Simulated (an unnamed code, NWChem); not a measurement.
# Predicting a hybrid from its neighbours: C4H10S (1-butanethiol)

C4H10S: 15 atoms, total charge 0, spin state singlet. SMILES: `CCCCS`. The shape is that of a PBE0-D4/def2-TZVP optimisation. This is one conformer, not always the lowest.

The vertical energy of the triplet above the singlet y, in eV, basis 6-31G(d); a is the functional's share of exact exchange. Programs: unnamed code, NWChem 7.3.0.

| functional | program | a | y (eV) |
| --- | --- | --- | --- |
| TPSS | NWChem | 0 | 5.31 |
| r2SCAN | unnamed code | 0 | 5.30 |
| B3LYP | unnamed code | 0.2 | ? |
| PBE0 | unnamed code | 0.25 | 5.38 |
| BHLYP | unnamed code | 0.5 | 5.50 |

Q: Fit y = c + s·a to the known rows and predict B3LYP.

A: 
1. Means of the 4 rows: a = 0.1875, y = 5.372.
2. Σ(Δa)² = 0.17188, Σ(Δa·Δy) = 0.065625, so the slope is 0.065625/0.17188 = 0.38181.
3. Intercept: 5.372 − (0.38181) × 0.1875 = 5.300. The largest residual of the fit is 0.015.
4. B3LYP: 5.300 + (0.38181) × 0.2 = 5.38 eV.

The run gave 5.39 eV, so the prediction is off by -0.01 eV, at the rounding of the table.

Wall-clock times with 15 atoms in the input: unnamed code (8 runs), 4.2 to 13 s each. They ran on one thread of various AMD EPYC and Intel Xeon processors. The hosts were shared, so the times are rough. The unnamed code was a development build.
